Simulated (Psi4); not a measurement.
# SiNH4 (SMILES [NH][SiH3]): UBHLYP/def2-TZVP

Aim: the vertical doublet–quartet gap of SiNH4 at UBHLYP/def2-TZVP, from 2 runs. 

The results are computed with Psi4 1.11.

1 further run of the same task is left out (set aside as unsound or not needed).

**1. The system as given**

SiNH4: 6 atoms, total charge 0, spin state doublet. SMILES: `[NH][SiH3]`. Geometry: relaxed at PBE0-D4/def2-TZVP.

Bond lengths: N1–Si2 1.753 Å, N1–H3 1.023 Å, Si2–H4 1.491 Å, Si2–H5 1.491 Å, Si2–H6 1.481 Å. Angles: N1–Si2–H4 110.8°, N1–Si2–H5 109.1°, N1–Si2–H6 109.3°, Si2–N1–H3 111.9°, H4–Si2–H5 108.6°, H4–Si2–H6 109.5°, H5–Si2–H6 109.5°.

**2. Energy and forces at UBHLYP/def2-TZVP**

The input, job.json:

```json
{
  "schema_name": "qcschema_input",
  "schema_version": 1,
  "molecule": {
    "schema_name": "qcschema_molecule",
    "schema_version": 2,
    "symbols": ["N", "Si", "H", "H", "H", "H"],
    "geometry": [1.11890684, -1.57829926, 1.71870591, -0.38493721, 0.6568688, -0.20786987, 1.74383927, -3.10047365, 0.70430093, -2.47667506, -0.53346968, -1.67335248, 1.49193878, 1.72305228, -2.01992825, -1.41370411, 2.71137904, 1.39121637],
    "molecular_charge": 0,
    "molecular_multiplicity": 2,
    "fix_symmetry": "c1",
    "fix_com": true,
    "fix_orientation": true
  },
  "driver": "gradient",
  "model": {
    "method": "bhhlyp",
    "basis": "def2-TZVP"
  },
  "keywords": {
    "reference": "uks",
    "puream": true,
    "e_convergence": 1e-09,
    "d_convergence": 1e-08,
    "scf_type": "pk",
    "dft_radial_points": 99,
    "dft_spherical_points": 590,
    "maxiter": 100,
    "scf_properties": ["QUADRUPOLE", "WIBERG_LOWDIN_INDICES", "DIPOLE"]
  }
}
```

The run is started by

```
$ psi4 --qcschema job.json -n 1 --memory 2200MB
```

stdout:

```text
Psi4 1.11 release

gradient() will perform analytic gradient computation.

   => Loading Basis Set <=

    Name: DEF2-TZVP
    Role: ORBITAL
    Keyword: BASIS

         ---------------------------------------------------------
                                   SCF
                              UKS Reference
                        1 Threads,   2098 MiB Core
         ---------------------------------------------------------

  ==> Geometry <==

    Molecular point group: c1
    Full point group: C1

    Geometry (in Bohr), charge = 0, multiplicity = 2:

       Center              X                  Y                   Z               Mass
    ------------   -----------------  -----------------  -----------------  -----------------
         N            1.118906840000    -1.578299260000     1.718705910000    14.003074004430
         SI          -0.384937210000     0.656868800000    -0.207869870000    27.976926534650
         H            1.743839270000    -3.100473650000     0.704300930000     1.007825032230
         H           -2.476675060000    -0.533469680000    -1.673352480000     1.007825032230
         H            1.491938780000     1.723052280000    -2.019928250000     1.007825032230
         H           -1.413704110000     2.711379040000     1.391216370000     1.007825032230

  Running in c1 symmetry.

  Rotational constants: A =      2.23743  B =      0.43584  C =      0.41832 [cm^-1]
  Rotational constants: A =  67076.52436  B =  13066.04822  C =  12541.05358 [MHz]
  Nuclear repulsion =   56.674425183042295

  Charge       = 0
  Multiplicity = 2
  Electrons    = 25
  Nalpha       = 13
  Nbeta        = 12

  ==> Algorithm <==

  SCF Algorithm Type is PK.
  DIIS enabled.
  MOM disabled.
  Fractional occupation disabled.
  Guess Type is SAD.
  Energy threshold   = 1.00e-09
  Density threshold  = 1.00e-08
  Integral threshold = 1.00e-12

  ==> Primary Basis <==

  Basis Set: DEF2-TZVP
    Blend: DEF2-TZVP
    Number of shells: 40
    Number of basis functions: 92
    Number of Cartesian functions: 102
    Spherical Harmonics?: true
    Max angular momentum: 3

  ==> DFT Potential <==

   => LibXC <=

    Version 7.1.2

   => Composite Functional: BHANDHLYP <=

    BHandHLYP Hyb-GGA Exchange-Correlation Functional

    Defined through Gaussian implementation.

    Deriv               =              1
    GGA                 =           TRUE
    Meta                =          FALSE

    Exchange Hybrid     =           TRUE
    MP2 Hybrid          =          FALSE

   => Exchange Functionals <=

    0.5000         Becke 88

   => Exact (HF) Exchange <=

    0.5000               HF

   => Correlation Functionals <=

    1.0000   Lee, Yang & Parr

   => LibXC Density Thresholds  <==

    XC_HYB_GGA_XC_BHANDHLYP:  1.00E-15

   => Molecular Quadrature <=

    Radial Scheme          =       TREUTLER
    Pruning Scheme         =           NONE
    Nuclear Scheme         =       TREUTLER

    Blocking Scheme        =         OCTREE
    BS radius alpha        =              1
    Pruning alpha          =              1
    Radial Points          =             99
    Spherical Points       =            590
    Total Points           =         336197
    Total Blocks           =           2424
    Max Points             =            256
    Max Functions          =             91
    Weights Tolerance      =       1.00E-15

  ==> Integral Setup <==

  Using in-core PK algorithm.
   Calculation information:
      Number of atoms:                   6
      Number of AO shells:              40
      Number of primitives:             71
      Number of atomic orbitals:       102
      Number of basis functions:        92

      Integral cutoff                 1.00e-12
      Number of threads:                 1

  Performing in-core PK
  Using 18305562 doubles for integral storage.
  We computed 327622 shell quartets total.
  Whereas there are 336610 unique shell quartets.

  ==> DiskJK: Disk-Based J/K Matrices <==

    J tasked:                  Yes
    K tasked:                  Yes
    wK tasked:                  No
    Memory [MiB]:              798
    Schwarz Cutoff:          1E-12

  Cached 100.0% of DFT collocation blocks in 0.757 [GiB].

  Minimum eigenvalue in the overlap matrix is 2.3936868575E-03.
  Reciprocal condition number of the overlap matrix is 4.3375184226E-04.
    Using symmetric orthogonalization.

  ==> Pre-Iterations <==

  SCF Guess: Superposition of Atomic Densities via on-the-fly atomic UHF (no occupation information).

   -------------------------
    Irrep   Nso     Nmo
   -------------------------
     A         92      92
   -------------------------
    Total      92      92
   -------------------------

  ==> Iterations <==

                        Total Energy        Delta E     RMS |[F,P]|

   @UKS iter SAD:  -345.90213173792534   -3.45902e+02   0.00000e+00
   @UKS iter   1:  -346.38567179342994   -4.83540e-01   6.72124e-03 DIIS/ADIIS
   @UKS iter   2:  -346.30854157832732    7.71302e-02   7.91781e-03 DIIS/ADIIS
   @UKS iter   3:  -346.58488297480164   -2.76341e-01   6.70965e-04 DIIS/ADIIS
   @UKS iter   4:  -346.58909308301554   -4.21011e-03   2.92530e-04 DIIS/ADIIS
   @UKS iter   5:  -346.58993246183320   -8.39379e-04   7.70711e-05 DIIS
   @UKS iter   6:  -346.59005278087113   -1.20319e-04   2.26679e-05 DIIS
   @UKS iter   7:  -346.59006205042431   -9.26955e-06   8.28089e-06 DIIS
   @UKS iter   8:  -346.59006305055107   -1.00013e-06   2.31189e-06 DIIS
   @UKS iter   9:  -346.59006313507086   -8.45198e-08   6.40974e-07 DIIS
   @UKS iter  10:  -346.59006314556166   -1.04908e-08   3.54562e-07 DIIS
   @UKS iter  11:  -346.59006315180801   -6.24635e-09   2.78734e-07 DIIS
   @UKS iter  12:  -346.59006315877252   -6.96451e-09   1.59281e-07 DIIS
   @UKS iter  13:  -346.59006316191335   -3.14083e-09   5.22794e-08 DIIS
   @UKS iter  14:  -346.59006316209303   -1.79682e-10   1.06629e-08 DIIS
   @UKS iter  15:  -346.59006316209508   -2.04636e-12   4.51920e-09 DIIS
  Energy and wave function converged.

  ==> Post-Iterations <==

   Electrons on quadrature grid:
      Nalpha   =   13.0000000163 ; deviation = 1.631e-08
      Nbeta    =   11.9999999989 ; deviation = -1.095e-09
      Ntotal   =   25.0000000152 ; deviation = 1.522e-08

   @Spin Contamination Metric:   4.916904388E-03
   @S^2 Expected:                7.500000000E-01
   @S^2 Observed:                7.549169044E-01
   @S   Expected:                5.000000000E-01
   @S   Observed:                5.000000000E-01

    Orbital Energies [Eh]
    ---------------------

    Alpha Occupied:

       1A    -67.146565     2A    -14.822610     3A     -5.612849
       4A     -3.876816     5A     -3.876429     6A     -3.876003
       7A     -0.966845     8A     -0.619721     9A     -0.505079
      10A     -0.450083    11A     -0.420901    12A     -0.374580
      13A     -0.367698

    Alpha Virtual:

      14A      0.035308    15A      0.086822    16A      0.093647
      17A      0.100998    18A      0.114046    19A      0.193606
      20A      0.199431    21A      0.264869    22A      0.272746
      23A      0.281993    24A      0.299055    25A      0.331162
      26A      0.346997    27A      0.394565    28A      0.453639
      29A      0.455622    30A      0.482026    31A      0.524068
      32A      0.578628    33A      0.587439    34A      0.656213
      35A      0.675355    36A      0.939614    37A      0.950400
      38A      0.959865    39A      1.016022    40A      1.038308
      41A      1.066207    42A      1.083856    43A      1.106578
[... 12 lines of this table left out ...]
      80A      4.343622    81A      4.465698    82A      4.696322
      83A      4.795006    84A      4.901236    85A      5.006183
      86A      5.133148    87A      5.586337    88A      6.342172
      89A      6.361200    90A      6.695898    91A     11.219910
      92A     31.979865

    Beta Occupied:

       1A    -67.146968     2A    -14.801703     3A     -5.613270
       4A     -3.877409     5A     -3.876970     6A     -3.876387
       7A     -0.896884     8A     -0.613247     9A     -0.487004
      10A     -0.416428    11A     -0.414636    12A     -0.346024

    Beta Virtual:

      13A     -0.072286    14A      0.038600    15A      0.087862
      16A      0.103012    17A      0.106478    18A      0.116721
      19A      0.193929    20A      0.199400    21A      0.266392
      22A      0.274495    23A      0.302871    24A      0.304929
      25A      0.337449    26A      0.347521    27A      0.396926
      28A      0.458354    29A      0.490103    30A      0.503264
      31A      0.536041    32A      0.588521    33A      0.594049
      34A      0.660998    35A      0.678354    36A      0.953477
      37A      0.956966    38A      0.962991    39A      1.030061
      40A      1.039776    41A      1.070756    42A      1.086680
[... 13 lines of this table left out ...]
      82A      4.762129    83A      4.866900    84A      4.964171
      85A      5.019571    86A      5.152740    87A      5.599920
      88A      6.341933    89A      6.360887    90A      6.696484
      91A     11.219661    92A     31.996779

    Final Occupation by Irrep:
              A
    DOCC [    12 ]
    SOCC [     1 ]
    NA   [    13 ]
    NB   [    12 ]

  @UKS Final Energy:  -346.59006316209508

   => Energetics <=

    Nuclear Repulsion Energy =             56.6744251830422954
    One-Electron Energy =                -590.4313841388122910
    Two-Electron Energy =                 202.2551015370168273
    DFT Exchange-Correlation Energy =     -15.0882057433418897
    Empirical Dispersion Energy =           0.0000000000000000
    VV10 Nonlocal Energy =                  0.0000000000000000
    Total Energy =                       -346.5900631620950776

  UHF NO Occupations:
  HONO-2 :   11  A 1.9994808
  HONO-1 :   12  A 1.9986818
  HONO-0 :   13  A 1.0000000
  LUNO+0 :   14  A 0.0013182
  LUNO+1 :   15  A 0.0005192
  LUNO+2 :   16  A 0.0003147
  LUNO+3 :   17  A 0.0002586

Computation Completed

Properties will be evaluated at   0.000000,   0.000000,   0.000000 [a0]

Properties computed using the SCF density matrix

 Multipole Moments:

 ------------------------------------------------------------------------------------
     Multipole            Electronic (a.u.)      Nuclear  (a.u.)        Total (a.u.)
 ------------------------------------------------------------------------------------

 L = 1.  Multiply by 2.5417464519 to convert [e a0] to [Debye]
 Dipole X            :         -1.8043909            1.7886258           -0.0157650
 Dipole Y            :          0.8866842           -1.0514436           -0.1647594
 Dipole Z            :         -8.0658484            7.5229998           -0.5428486
 Magnitude           :                                                    0.5675199

 L = 2.  Multiply by 1.3450342976 to convert [e a0^2] to [Debye ang]
 Quadrupole XX       :        -40.1479675           24.2374762          -15.9104913
 Quadrupole XY       :         20.6809442          -21.2496301           -0.5686859
 Quadrupole XZ       :        -15.8937555           14.9738988           -0.9198567
 Quadrupole YY       :        -58.3181935           43.6958848          -14.6223087
 Quadrupole YZ       :         22.8050582          -21.8993418            0.9057164
 Quadrupole ZZ       :        -48.9802892           30.5943298          -18.3859594
 Traceless XX        :          9.0008492           -8.6050874            0.3957618
 Traceless YY        :         -9.1693767           10.8533212            1.6839444
 Traceless ZZ        :          0.1685275           -2.2482338           -2.0797063

 ------------------------------------------------------------------------------------

  Wiberg Bond Indices using Orthogonal Lowdin Orbitals:

  Total Bond Index:
  Irrep: 1 Size: 6 x 6

                 1                   2                   3                   4                   5

    1     0.00000000000000     1.59560534600579     0.99441496168504     0.04520214162762     0.04877250538250
    2     1.59560534600579     0.00000000000000     0.11127416323812     0.96144682059495     0.95829493489279
    3     0.99441496168504     0.11127416323812     0.00000000000000     0.00383947885066     0.00365829022029
    4     0.04520214162762     0.96144682059495     0.00383947885066     0.00000000000000     0.01405205550611
    5     0.04877250538250     0.95829493489279     0.00365829022029     0.01405205550611     0.00000000000000
    6     0.03411158604860     0.97147069308915     0.00583754601628     0.01422586133346     0.01398929506401

                 6

    1     0.03411158604860
    2     0.97147069308915
    3     0.00583754601628
    4     0.01422586133346
    5     0.01398929506401
    6     0.00000000000000

  Alpha Contribution:
  Irrep: 1 Size: 6 x 6

                 1                   2                   3                   4                   5

    1     0.00000000000000     0.87708267024917     0.51045959788794     0.01817137828346     0.01854197201456
    2     0.87708267024917     0.00000000000000     0.05650740558863     0.48504313526803     0.48493019311812
    3     0.51045959788794     0.05650740558863     0.00000000000000     0.00189092520940     0.00180731980907
    4     0.01817137828346     0.48504313526803     0.00189092520940     0.00000000000000     0.00716097304981
    5     0.01854197201456     0.48493019311812     0.00180731980907     0.00716097304981     0.00000000000000
    6     0.01712008209286     0.48532731138105     0.00292819779847     0.00708792396383     0.00704495539145

                 6

    1     0.01712008209286
    2     0.48532731138105
    3     0.00292819779847
    4     0.00708792396383
    5     0.00704495539145
    6     0.00000000000000

  Beta Contribution:
  Irrep: 1 Size: 6 x 6

                 1                   2                   3                   4                   5

    1     0.00000000000000     0.71852267575662     0.48395536379710     0.02703076334416     0.03023053336795
    2     0.71852267575662     0.00000000000000     0.05476675764949     0.47640368532691     0.47336474177466
    3     0.48395536379710     0.05476675764949     0.00000000000000     0.00194855364126     0.00185097041121
    4     0.02703076334416     0.47640368532691     0.00194855364126     0.00000000000000     0.00689108245631
    5     0.03023053336795     0.47336474177466     0.00185097041121     0.00689108245631     0.00000000000000
    6     0.01699150395573     0.48614338170810     0.00290934821781     0.00713793736963     0.00694433967256

                 6

    1     0.01699150395573
    2     0.48614338170810
    3     0.00290934821781
    4     0.00713793736963
    5     0.00694433967256
    6     0.00000000000000

  Atomic Valences:

 #  #
 Irrep: 1
      1:    2.718106540749553
      2:    4.598091957820792
      3:    1.119024440010372
      4:    1.038766357912806
      5:    1.038767081065700
      6:    1.039634981551498

	total time  =         25 seconds =       0.42 minutes

         ------------------------------------------------------------
                                   SCF GRAD
         ------------------------------------------------------------

  ==> Geometry <==

    Molecular point group: c1
    Full point group: C1

    Geometry (in Bohr), charge = 0, multiplicity = 2:

       Center              X                  Y                   Z               Mass
    ------------   -----------------  -----------------  -----------------  -----------------
         N            1.118906840000    -1.578299260000     1.718705910000    14.003074004430
         SI          -0.384937210000     0.656868800000    -0.207869870000    27.976926534650
         H            1.743839270000    -3.100473650000     0.704300930000     1.007825032230
         H           -2.476675060000    -0.533469680000    -1.673352480000     1.007825032230
         H            1.491938780000     1.723052280000    -2.019928250000     1.007825032230
         H           -1.413704110000     2.711379040000     1.391216370000     1.007825032230

  Nuclear repulsion =   56.674425183042295

  ==> Basis Set <==

  Basis Set: DEF2-TZVP
    Blend: DEF2-TZVP
    Number of shells: 40
    Number of basis functions: 92
    Number of Cartesian functions: 102
    Spherical Harmonics?: true
    Max angular momentum: 3

  ==> DirectJKGrad: Integral-Direct SCF Gradients <==

    Gradient:                    1
    J tasked:                  Yes
    K tasked:                  Yes
    wK tasked:                  No
    Integrals threads:           1
    Schwarz Cutoff:          1E-12

  ==> DFT Potential <==

   => LibXC <=

    Version 7.1.2

   => Composite Functional: BHANDHLYP <=

    BHandHLYP Hyb-GGA Exchange-Correlation Functional

    Defined through Gaussian implementation.

    Deriv               =              1
    GGA                 =           TRUE
    Meta                =          FALSE

    Exchange Hybrid     =           TRUE
    MP2 Hybrid          =          FALSE

   => Exchange Functionals <=

    0.5000         Becke 88

   => Exact (HF) Exchange <=

    0.5000               HF

   => Correlation Functionals <=

    1.0000   Lee, Yang & Parr

   => LibXC Density Thresholds  <==

    XC_HYB_GGA_XC_BHANDHLYP:  1.00E-15

   => Molecular Quadrature <=

    Radial Scheme          =       TREUTLER
    Pruning Scheme         =           NONE
    Nuclear Scheme         =       TREUTLER

    Blocking Scheme        =         OCTREE
    BS radius alpha        =              1
    Pruning alpha          =              1
    Radial Points          =             99
    Spherical Points       =            590
    Total Points           =         336197
    Total Blocks           =           2424
    Max Points             =            256
    Max Functions          =             91
    Weights Tolerance      =       1.00E-15

  -Total Gradient:
     Atom            X                  Y                   Z
    ------   -----------------  -----------------  -----------------
       1       -0.000812769016     0.004213413833     0.006957465722
       2        0.001149597055    -0.002590117420     0.002008323671
       3        0.002034275988    -0.005546596176    -0.004898031988
       4       -0.003905870467    -0.002008230949    -0.003178215822
       5        0.003403243047     0.002059727608    -0.003696604193
       6       -0.001868628734     0.003872000872     0.002806696324

	total time  =          6 seconds =       0.10 minutes

    Psi4 run time: 0:00:31.00
```

The result, in JSON:

```text
{
 "driver": "gradient",
 "model": {
  "method": "bhhlyp",
  "basis": "def2-TZVP"
 },
 "success": true,
 "return_result": [-0.000812769015678973, 0.0042134138326671774, 0.006957465721650319, 0.0011495970554993053, -0.0025901174204634846, 0.002008323671159617, 0.0020342759882094955, -0.00554659617573354, -0.004898031987546042, -0.003905870467158748, -0.002008230948720116, -0.0031782158220627493, 0.003403243046851412, 0.0020597276084995536, -0.0036966041926849505, -0.001868628734432918, 0.003872000871980724, 0.0028066963237404693],
 "properties": {
  "calcinfo_nbasis": 92,
  "calcinfo_nmo": 92,
  "calcinfo_nalpha": 13,
  "calcinfo_nbeta": 12,
  "calcinfo_natom": 6,
  "nuclear_repulsion_energy": 56.674425183042295,
  "return_energy": -346.5900631620951,
  "return_gradient": [-0.000812769015678973, 0.0042134138326671774, 0.006957465721650319, 0.0011495970554993053, -0.0025901174204634846, 0.002008323671159617, 0.0020342759882094955, -0.00554659617573354, -0.004898031987546042, -0.003905870467158748, -0.002008230948720116, -0.0031782158220627493, 0.003403243046851412, 0.0020597276084995536, -0.0036966041926849505, -0.001868628734432918, 0.003872000871980724, 0.0028066963237404693],
  "scf_one_electron_energy": -590.4313841388123,
  "scf_two_electron_energy": 202.25510153701683,
  "scf_xc_energy": -15.08820574334189,
  "scf_dipole_moment": [-0.01576504354334407, -0.1647594391900873, -0.5428485990554197],
  "scf_total_energy": -346.5900631620951,
  "scf_total_gradient": [-0.000812769015678973, 0.0042134138326671774, 0.006957465721650319, 0.0011495970554993053, -0.0025901174204634846, 0.002008323671159617, 0.0020342759882094955, -0.00554659617573354, -0.004898031987546042, -0.003905870467158748, -0.002008230948720116, -0.0031782158220627493, 0.003403243046851412, 0.0020597276084995536, -0.0036966041926849505, -0.001868628734432918, 0.003872000871980724, 0.0028066963237404693],
  "scf_iterations": 15
 }
}
```

Run time: 32 s. Hardware: 1 thread of AMD EPYC 7R43 (Zen 3), shared host; peak memory 1.1 GiB.

[end of part 1 of 2]
